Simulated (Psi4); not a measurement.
# A workflow on BFH2N (SMILES N[B]F)

We compute a structure relaxation (UB3LYP/6-311G**), then vibrational wavenumbers of BFH2N. 

The results are computed with Psi4 1.11.

## (1) The molecule

BFH2N has 5 atoms, charge 0, and is taken as a doublet. SMILES: `N[B]F`. The coordinates come from a PBE0-D4/def2-TZVP relaxation. The run starts from this shape.

Bond lengths: N1–B2 1.384 Å, B2–F3 1.324 Å, N1–H4 1.003 Å, N1–H5 1.010 Å. Angles: N1–B2–F3 122.6°, B2–N1–H4 122.5°, B2–N1–H5 122.8°, H4–N1–H5 114.7°.

## (2) A structure relaxation at UB3LYP/6-311G(d,p) (density fitting) (run 1)

calc.dat

```
memory 1600 mb

molecule {
  0 2
  N     -0.315200     0.284600    -0.298300
  B      0.256800    -0.904700     0.119300
  F      1.186500    -0.957100     1.060600
  H     -1.019600     0.322000    -1.012000
  H     -0.058500     1.181700     0.088900
  units angstrom
}

set basis 6-311G**
set reference uks
set geom_maxiter 60

E, wfn = optimize('b3lyp', return_wfn=True)
```

On the command line:

```console
$ psi4 calc.dat calc.out -n 1
```

calc.out:

```text
Psi4 1.11 release

gradient() will perform analytic gradient computation.

   => Loading Basis Set <=

    Name: 6-311G**
    Role: ORBITAL
    Keyword: BASIS

         ---------------------------------------------------------
                                   SCF
                              UKS Reference
                        1 Threads,   1525 MiB Core
         ---------------------------------------------------------

  ==> Geometry <==

    Molecular point group: c1
    Full point group: C1

    Geometry (in Angstrom), charge = 0, multiplicity = 2:

[... 158 lines left out ...]
   @DF-UKS iter  10:  -180.72836323607513   -8.01322e-10   1.01046e-07 DIIS
[... 92 lines left out ...]
 Dipole X            :          1.8801036           -2.3631777           -0.4830741
[... 263 lines left out ...]
   @DF-UKS iter   8:  -180.72843681862619   -5.99698e-12   8.59530e-09 DIIS
[... 58 lines left out ...]
 Dipole Z            :          1.5876332           -1.9782012           -0.3905679
[... 209 lines left out ...]
   @Spin Contamination Metric:   2.000977097E-03
[... 139 lines left out ...]
	                                 ==> Convergence Check <==
[... 120 lines left out ...]
   @S   Expected:                5.000000000E-01
[... 179 lines left out ...]
	  Convergence Criteria     1.00e-06 *    3.00e-04 *             o    1.20e-03 *             o
[... 4 lines left out ...]
Next Geometry in Ang
	Fragment 1 (Ang)

	    N  -0.7506231840   0.7772850883  -0.6574131957
	    B  -0.1767425438  -0.4136255947  -0.2381160887
	    F   0.7589049848  -0.4653536381   0.7094314477
	    H  -1.4568363139   0.8183266275  -1.3723570730
	    H  -0.4902705778   1.6751162693  -0.2663400519

    Final optimized geometry and variables:
    Molecular point group: c1
    Full point group: C1

    Geometry (in Angstrom), charge = 0, multiplicity = 2:

    N           -0.750555372722     0.777394705641    -0.657343696852
    B           -0.176724511854    -0.413575325531    -0.238100600042
    F            0.758912947954    -0.465606856529     0.709414528906
    H           -1.456781252325     0.818154552853    -1.372310758020
    H           -0.490419445848     1.675381675835    -0.266454435544

    Psi4 run time: 0:00:23.24

[set-up sections that repeat, and orbital energies of the middle runs, are left out above]
```

On the terminal:

```text
Optimizer: Optimization complete!
```

Wall time 25 s (1 thread of AMD EPYC 7R43 (Zen 3), shared host); peak memory 0.42 GiB.

The path in brief:

```tsv
step	energy from the first frame kept (eV)	largest force (eV/Å)
0	0.0000	0.3593
1	-0.0020	0.1082
2	-0.0021	0.0227
3	-0.0021	0.0038
```

After the run. Bond lengths: N1–B2 1.387 Å, B2–F3 1.333 Å, N1–H4 1.006 Å, N1–H5 1.013 Å. Angles: N1–B2–F3 122.6°, B2–N1–H4 122.7°, B2–N1–H5 122.6°, H4–N1–H5 114.7°.

## (3) The harmonic vibrations at UB3LYP/6-311G(d,p) (density fitting) (run 2)

job.py

```python
import psi4

psi4.set_memory('1600 MB')
psi4.set_num_threads(1)
psi4.set_output_file('psi4.out', False)

mol = psi4.geometry("""
0 2
N     -0.318880     0.285444    -0.301990
B      0.254951    -0.905526     0.117253
F      1.190589    -0.957558     1.064769
H     -1.025106     0.326204    -1.016957
H     -0.058744     1.183431     0.088900
symmetry c1
""")

options = {'basis': '6-311G**', 'reference': 'uks', 't': 400.0, 'rotational_symmetry_number': 1}
psi4.set_options(options)

e, wfn = psi4.frequency('b3lyp', molecule=mol, return_wfn=True)
print(f'total energy {e:.8f} hartree = {e * 27.211386:.5f} eV')
print('wavenumbers / cm^-1:', wfn.frequencies().np.round(1))
for k in ('ZPVE', 'ENTHALPY', 'GIBBS FREE ENERGY'):
    print(f'{k}: {psi4.variable(k):.8f} Eh')
for k, v in sorted(psi4.core.scalar_variables().items()):
    print(f'{k:45s} {v:18.10f}')
```

On the command line:

```console
$ python job.py
```

psi4.out:

```text
Psi4 1.11 release

         ----------------------------------------------------------
                                   FINDIF
         ----------------------------------------------------------

  Using finite-differences of gradients to determine vibrational frequencies and
  normal modes. Resulting frequencies are only valid at stationary points.
    Generating geometries for use with 3-point formula.
    Displacement size will be 5.00e-03.
    Number of atoms is 5.
    Number of irreps is 1.
    Number of SALCs is 12.
    Translations projected? 1. Rotations projected? 0.
    Index of SALCs per irrep:
      1 :  0  1  2  3  4  5  6  7  8  9  10  11
    Number of SALCs per irrep:
      Irrep 1: 12
    Number of geometries (including reference) is 25.
    Number of displacements per irrep:
      Irrep 1: 24
 25 displacements needed ...

[... 684 lines left out ...]
   @DF-UKS iter   5:  -180.72828075236652   -1.09856e-03   3.17163e-04 ADIIS/DIIS
[... 652 lines left out ...]
   @Spin Contamination Metric:   2.001546030E-03
[... 654 lines left out ...]
    Two-Electron Energy =                 142.9234627114038574
[... 784 lines left out ...]
    Weights Tolerance      =       1.00E-15
[... 664 lines left out ...]
   @DF-UKS iter   7:  -180.72843970675802   -1.89765e-06   3.41253e-06 DIIS
[... 636 lines left out ...]
   @S   Expected:                5.000000000E-01
[... 654 lines left out ...]
    VV10 Nonlocal Energy =                  0.0000000000000000
[... 844 lines left out ...]
    Translational S                         38.865 [cal/(mol K)]      162.611 [J/(mol K)]       0.06193526 [mEh/K] (mol. weight = 46.0264 [u], P = 101325.00 [Pa])
[... 49 lines left out ...]
  Gibbs free energy, G = H - T * S
    Electronic contrib to G beyond E_e      -0.551 [kcal/mol]       -2.305 [kJ/mol]      -0.00087803 [Eh]
    Translational contrib to G             -13.559 [kcal/mol]      -56.730 [kJ/mol]      -0.02160729 [Eh]
    Rotational contrib to G                 -7.624 [kcal/mol]      -31.899 [kJ/mol]      -0.01214974 [Eh]
    Vibrational contrib to G                19.157 [kcal/mol]       80.151 [kJ/mol]       0.03052801 [Eh]
  Correction G                              -2.577 [kcal/mol]      -10.783 [kJ/mol]      -0.00410704 [Eh]
  Total G, Gibbs energy at  400.00 [K]                                                 -180.73254911 [Eh]
  *** Absolute Gibbs energy, not a free energy of formation ***

[set-up sections that repeat, and orbital energies of the middle runs, are left out above]
```

On the terminal:

```text
Warning: used thermodynamics relations inappropriate for low-frequency modes: ['419.4892' '474.4584' '579.8365']
total energy -180.72844207 hartree = -4917.87140 eV
wavenumbers / cm^-1: [ 419.5  474.5  579.8  894.9 1149.3 1402.2 1613.5 3534.1 3693.5]
ZPVE: 0.03135052 Eh
ENTHALPY: -180.69030891 Eh
GIBBS FREE ENERGY: -180.73254911 Eh
CURRENT ENERGY                                   -180.7284420666
CURRENT REFERENCE ENERGY                         -180.7284420666
DD SOLVATION ENERGY                                 0.0000000000
DFT FUNCTIONAL TOTAL ENERGY                      -180.7284420666
DFT TOTAL ENERGY                                 -180.7284420666
DFT VV10 ENERGY                                     0.0000000000
DFT XC ENERGY                                     -17.9861052376
ENTHALPY                                         -180.6903089139
ENTHALPY CORRECTION                                 0.0381331527
FINDIF NUMBER                                      25.0000000000
GIBBS FREE ENERGY                                -180.7325491083
GIBBS FREE ENERGY CORRECTION                       -0.0041070417
GRID ELECTRONS ALPHA                               11.9999992901
GRID ELECTRONS BETA                                10.9999993761
GRID ELECTRONS TOTAL                               22.9999986662
NUCLEAR REPULSION ENERGY                           58.5861341810
ONE-ELECTRON ENERGY                              -364.2461808144
PCM POLARIZATION ENERGY                             0.0000000000
PE ENERGY                                           0.0000000000
SCF ITERATION ENERGY                             -180.7284420666
SCF ITERATIONS                                     12.0000000000
SCF TOTAL ENERGY                                 -180.7284420666
THERMAL ENERGY                                   -180.6915756381
THERMAL ENERGY CORRECTION                           0.0368664285
TWO-ELECTRON ENERGY                               142.9177098043
ZERO K ENTHALPY                                  -180.6970915450
ZPVE                                                0.0313505216
```

Wall time 2.9 min (1 thread of AMD EPYC 7R43 (Zen 3), shared host); peak memory 0.41 GiB.

## (4) What came out

| quantity | value |
| --- | --- |
| run 1, UB3LYP/6-311G**: total energy at the end | -180.72844 Eh |
| run 1, UB3LYP/6-311G**: dipole moment | 2.56 D |
| run 1, UB3LYP/6-311G**: HOMO energy (highest over α and β) | -5.57 eV |
| run 1, UB3LYP/6-311G**: LUMO energy (lowest over α and β) | -1.50 eV |
| run 1, UB3LYP/6-311G**: ⟨S²⟩ | 0.752 |
| run 2, UB3LYP/6-311G**: lowest harmonic wavenumber | 419 cm⁻¹ |
| run 2, UB3LYP/6-311G**: highest harmonic wavenumber | 3693 cm⁻¹ |
| run 2, UB3LYP/6-311G**: zero-point energy | 82.3 kJ/mol |
| run 2, UB3LYP/6-311G**: ideal-gas entropy at 400 K (symmetry number 1 as used) | 66.3 cal/(mol K) |

What this shows: The optimisation (run 1, UB3LYP/6-311G**) took 4 steps and changed the energy by -0.002 eV. All 9 modes are real, so the shape is a minimum at this level.
